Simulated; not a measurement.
The pair A = HCl (SMILES Cl) (first 2 atoms), B = HCl (SMILES Cl); geometry from B3LYP-D3(BJ)/def2-TZVP.
(charge 0, multiplicity 1):
```tsv
atom	x (Å)	y (Å)	z (Å)
Cl	0.1615	0.4701	0.0703
H	-0.6097	-0.4458	-0.3928
Cl	-0.6920	-0.9848	3.4172
H	-0.2724	-0.3394	2.3842
```

Cores are frozen in the correlated methods.

Codes used: the program with Gaussian orbitals. Values without a source in brackets are computed.

Total energies (hartree), monomers frozen at their geometry in the pair:

```
structure              HF/aug-cc-pV(D+d)Z  MP2/aug-cc-pV(D+d)Z  MP2/aug-cc-pV(T+d)Z
---------------------  ------------------  -------------------  -------------------
AB                           -920.1897897         -920.5182604         -920.6371032
A in the pair's basis        -460.0949041         -460.2580399         -460.3170578
B in the pair's basis        -460.0946751         -460.2576039         -460.3167609
A                            -460.0946740         -460.2572365         -460.3166086
B                            -460.0945989         -460.2572213         -460.3165373
```

Q: Work out the interaction energy without and with the counterpoise correction, and the superposition error, for each level.

A: 
E(AB) − E(A) − E(B), times 627.509 kcal/mol, with the monomers in their own basis and then in the pair's basis:
- HF/aug-cc-pV(D+d)Z: -0.32 uncorrected, -0.13 corrected; the monomers gain 0.19 kcal/mol from borrowed functions
- MP2/aug-cc-pV(D+d)Z: -2.39 uncorrected, -1.64 corrected; the monomers gain 0.74 kcal/mol from borrowed functions
- MP2/aug-cc-pV(T+d)Z: -2.48 uncorrected, -2.06 corrected; the monomers gain 0.42 kcal/mol from borrowed functions
